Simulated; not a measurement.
Born–Oppenheimer molecular dynamics of AlH3O2 (6 atoms, charge 0, multiplicity 1). It starts from a rough guess of a transition structure, not a stationary point.

All numbers below come from UKS PBE/cc-pVDZ.

```yaml
ensemble: NVE (velocity Verlet)
time_step: 0.5 fs
steps_asked: 150
starting_velocities_drawn_for: 1000 K
seed: 786337
```

Frames 1 fs apart, positions in Å, forces in eV/Å.

Velocities at 60.0 fs (Å/ps):

```
Al -8.10 -6.73 -5.15
H -31.63 -51.10 -38.34
O 14.21 9.84 2.09
H -35.77 1.78 59.83
O -2.42 6.15 5.59
H 97.25 -24.28 -5.49
```

```xyz
6
Properties=species:S:1:pos:R:3:forces:R:3 time_fs=60.0 energy_less_start_eV=-1.040 T=3001
Al -0.144 -0.142 -0.044 2.07 -4.96 -0.87
H -0.402 -1.832 -0.609 -0.49 1.85 0.34
O 1.407 -0.136 0.729 0.90 -0.81 0.29
H 2.294 -0.153 0.360 0.39 -0.33 -0.12
O -0.413 1.377 0.373 -2.58 4.87 0.28
H -0.223 2.313 0.183 -0.29 -0.61 0.09
6
Properties=species:S:1:pos:R:3:forces:R:3 time_fs=61.0 energy_less_start_eV=-0.881 T=2702
Al -0.151 -0.150 -0.049 2.45 -4.51 -0.56
H -0.436 -1.873 -0.645 -0.37 2.06 0.47
O 1.421 -0.127 0.732 -3.44 -0.66 1.36
H 2.264 -0.153 0.418 4.15 -0.51 -1.51
O -0.416 1.384 0.379 -2.62 3.90 0.21
H -0.127 2.286 0.177 -0.17 -0.28 0.03
6
Properties=species:S:1:pos:R:3:forces:R:3 time_fs=62.0 energy_less_start_eV=-0.815 T=2583
Al -0.158 -0.159 -0.055 2.72 -3.89 -0.27
H -0.474 -1.896 -0.677 -0.27 2.16 0.56
O 1.433 -0.117 0.735 -5.24 -0.48 1.42
H 2.273 -0.158 0.461 5.48 -0.69 -1.80
O -0.421 1.394 0.385 -2.60 3.18 0.07
H -0.032 2.257 0.173 -0.09 -0.28 0.02
6
Properties=species:S:1:pos:R:3:forces:R:3 time_fs=63.0 energy_less_start_eV=-1.043 T=3008
Al -0.164 -0.170 -0.060 2.86 -3.19 -0.04
H -0.513 -1.897 -0.704 -0.18 2.18 0.62
O 1.443 -0.108 0.738 -2.52 -0.51 0.25
H 2.332 -0.170 0.489 2.39 -0.63 -0.78
O -0.427 1.406 0.391 -2.36 2.76 -0.17
H 0.061 2.224 0.168 -0.19 -0.62 0.11
6
Properties=species:S:1:pos:R:3:forces:R:3 time_fs=64.0 energy_less_start_eV=-1.176 T=3267
Al -0.169 -0.182 -0.066 2.90 -2.46 0.18
H -0.555 -1.878 -0.725 -0.11 2.12 0.65
O 1.450 -0.100 0.742 0.81 -0.68 -0.73
H 2.413 -0.187 0.509 -1.21 -0.39 0.10
O -0.435 1.419 0.396 -1.89 2.49 -0.47
H 0.152 2.186 0.165 -0.50 -1.07 0.27
6
Properties=species:S:1:pos:R:3:forces:R:3 time_fs=65.0 energy_less_start_eV=-1.167 T=3255
Al -0.173 -0.194 -0.072 2.89 -1.71 0.42
H -0.598 -1.839 -0.740 -0.05 1.96 0.64
O 1.458 -0.092 0.746 2.54 -0.83 -1.15
H 2.483 -0.208 0.529 -3.20 -0.17 0.43
O -0.444 1.434 0.402 -1.27 2.13 -0.77
H 0.239 2.137 0.164 -0.90 -1.39 0.44
6
Properties=species:S:1:pos:R:3:forces:R:3 time_fs=66.0 energy_less_start_eV=-1.202 T=3325
Al -0.176 -0.207 -0.077 2.85 -0.88 0.73
H -0.641 -1.781 -0.748 -0.02 1.69 0.58
O 1.468 -0.084 0.749 2.98 -0.93 -1.27
H 2.524 -0.231 0.553 -3.89 -0.01 0.44
O -0.453 1.450 0.407 -0.65 1.59 -1.05
H 0.317 2.075 0.167 -1.27 -1.47 0.58
6
Properties=species:S:1:pos:R:3:forces:R:3 time_fs=67.0 energy_less_start_eV=-1.364 T=3636
Al -0.177 -0.221 -0.082 2.82 0.06 1.13
H -0.685 -1.706 -0.751 -0.04 1.26 0.44
O 1.479 -0.077 0.751 2.57 -0.96 -1.27
H 2.528 -0.253 0.582 -3.72 0.07 0.30
O -0.463 1.468 0.411 -0.12 0.87 -1.28
H 0.383 1.999 0.176 -1.51 -1.30 0.67
6
Properties=species:S:1:pos:R:3:forces:R:3 time_fs=68.0 energy_less_start_eV=-1.587 T=4062
Al -0.178 -0.234 -0.087 2.84 1.15 1.63
H -0.729 -1.620 -0.750 -0.14 0.63 0.20
O 1.492 -0.070 0.752 1.21 -0.85 -1.17
H 2.497 -0.276 0.613 -2.61 -0.02 0.06
O -0.473 1.486 0.415 0.26 0.04 -1.45
H 0.434 1.911 0.191 -1.57 -0.94 0.73
6
Properties=species:S:1:pos:R:3:forces:R:3 time_fs=69.0 energy_less_start_eV=-1.680 T=4235
Al -0.178 -0.248 -0.091 2.94 2.34 2.22
H -0.774 -1.528 -0.747 -0.37 -0.19 -0.17
O 1.506 -0.064 0.753 -1.51 -0.36 -0.98
H 2.441 -0.298 0.645 -0.11 -0.51 -0.28
O -0.483 1.503 0.417 0.51 -0.80 -1.56
H 0.471 1.814 0.214 -1.46 -0.47 0.76
6
Properties=species:S:1:pos:R:3:forces:R:3 time_fs=70.0 energy_less_start_eV=-1.482 T=3861
Al -0.177 -0.260 -0.094 3.09 3.49 2.82
H -0.823 -1.438 -0.746 -0.72 -1.06 -0.61
O 1.518 -0.058 0.753 -5.20 0.68 -0.79
H 2.386 -0.326 0.674 3.38 -1.56 -0.58
O -0.493 1.520 0.419 0.70 -1.58 -1.62
H 0.494 1.713 0.243 -1.24 0.04 0.79
6
Properties=species:S:1:pos:R:3:forces:R:3 time_fs=71.0 energy_less_start_eV=-1.246 T=3415
Al -0.174 -0.271 -0.097 3.17 4.30 3.25
H -0.879 -1.358 -0.751 -1.09 -1.72 -1.01
O 1.528 -0.052 0.753 -6.64 1.37 -0.85
H 2.361 -0.369 0.698 4.69 -2.25 -0.58
O -0.502 1.537 0.420 0.89 -2.25 -1.63
H 0.505 1.611 0.280 -1.03 0.56 0.81
```

Of the whole run (75 fs, mean temperature of the second half 3601 K): The conserved energy stayed within 1.3 meV per atom of its start (net change 0.044 meV per atom), so the integration is sound. The system heated up, since it started high on the potential surface and ran downhill. A run of 0.075 ps of so small a system gives no equilibrium averages. The orbitals stay closed-shell, which can raise the energy where a bond breaks towards radicals; this wasn't checked here.

Time of the run: 4.8 min on 1 thread of Arm Neoverse V1 (shared host), peak memory 0.11 GiB.
